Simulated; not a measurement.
# Chalcopyrite CdSnAs2: smallest direct gap on the k points sampled by level of theory

No measured value is used here.

```json
[
 {"level (code)": "r²SCAN+SOC", "value (eV)": "0.06"},
 {"level (code)": "B3LYP (VWN-RPA form)", "value (eV)": "0.38"},
 {"level (code)": "HSE06+SOC", "value (eV)": "[?]"}
]
```

Q: Fill in the missing entries.

A: 
- HSE06+SOC, value (eV): 0.21

Computed values are for a static lattice. Spin–orbit coupling is included only where a level's name says +SOC; with heavier elements it mostly lowers gaps and can invert bands. Gaps are taken by band count, so they come out positive even where the bands are inverted; the band order was not checked, and the small r²SCAN+SOC value may belong to inverted bands. Values are at a fixed cell, not relaxed at this level and not confirmed as the measured one. Cutoffs and k meshes differ between the levels. The program's density-functional and Hartree–Fock values are scalar-relativistic unless marked +SOC, with PAW data made under PBE.
